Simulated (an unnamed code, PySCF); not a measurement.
Species: CLiN, charge 0, multiplicity 1. SMILES: [Li][C][N]
Geometry: optimised at B3LYP-D3(BJ)/def2-TZVP (unnamed code).


Quantity: enthalpy of formation at 298 K (from the atomisation energy, B3LYP-D3(BJ)/def2-TZVP harmonic zero-point and thermal terms from PySCF, and the atoms' enthalpies of formation in the G2/97 table; no spin-orbit terms, and no core term in the frozen-core levels), in kcal/mol. Correlated levels leave the core frozen unless marked. Open shells are spin-unrestricted. Spin-orbit coupling is left out. Non-relativistic. The coupled-cluster limit lacks core correlation, which all-electron functionals hold. Basis-set limits of correlation are two-point, X^-3; Hartree-Fock from the larger set.

| level | program | enthalpy of formation at 298 K (kcal/mol) |
|---|---|---|
| HF/STO-3G | unnamed code | 186.6 |

Task: Estimate the value at CCSD(T)/CBS(def2-TZVPPD,def2-QZVPPD) as computed with the unnamed code.

Result: 34.1 kcal/mol, so HF/STO-3G differs from it by 152.5 kcal/mol.
